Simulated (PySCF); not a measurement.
**Basis set benchmark on one molecule**

Molecule: SMILES C=COC(C)C, C$_{5}$H$_{10}$O.

Numbering as in the mapped SMILES `[CH2:1]=[CH:2][O:3][CH:4]([CH3:5])[CH3:6]` (H(Xn): hydrogen on atom n). Ha(C1) is cis to O3; Hb(C1) is trans to O3.

Geometry PBE0-D3(BJ)/def2-SVP throughout; GIAO in PySCF 2.14, gas phase, one conformer, non-relativistic; equivalent atoms averaged; functional PBE0.

Reference values (measured; solution, not stated per compound (mostly CDCl3 or CCl4); Pretsch, Buehlmann, Badertscher, Structure Determination of Organic Compounds, 4th ed. (2009)): δ(H(C4)) = 4.06 ppm, δ(H(C5)/H(C6)) = 1.23 ppm. Computed shifts are taken against TMS, calculated as an isolated molecule at each level.

Task: How do the basis sets STO-3G, 6-31G, pcSseg-0, 6-31G*, def2-SVP, cc-pVDZ, pcSseg-1, 6-311+G(2d,p), aug-cc-pVDZ, def2-TZVP, IGLO-III, cc-pVTZ perform against the reference? Times are CPU seconds on shared hosts with different chips, so compare them loosely.

Result: 
```tsv
basis set	functions	H(C4)	H(C5)/H(C6)	mean abs. error H	core-s
STO-3G	40	2.53	1.05	0.85	3.6
6-31G	74	4.32	1.42	0.23	7.8
pcSseg-0	74	4.12	1.46	0.15	6
6-31G*	104	4.25	1.19	0.12	12
def2-SVP	134	3.95	1.10	0.12	15
cc-pVDZ	134	4.01	1.12	0.08	12
pcSseg-1	152	3.91	1.20	0.09	14
6-311+G(2d,p)	222	4.22	1.14	0.13	31
aug-cc-pVDZ	228	4.27	1.21	0.11	30
def2-TZVP	246	4.21	1.14	0.12	38
IGLO-III	310	4.24	1.16	0.13	44
cc-pVTZ	320	4.21	1.14	0.12	46
```

For ¹H the closest is cc-pVDZ (0.08 ppm, with pcSseg-1 practically level) and the furthest STO-3G (0.85 ppm). Where a smaller basis beats a larger one, errors probably cancel. One molecule is a small sample, and vibrational and solvent effects are absent from the calculation.

A small basis that lands close on one nucleus may do so by chance; judge by the trend and by all nuclei.

Hardware used for the timed runs behind this: one thread of Arm Neoverse V1 or Intel Xeon Platinum 8488C (where recorded). Some machines were shared with other jobs.
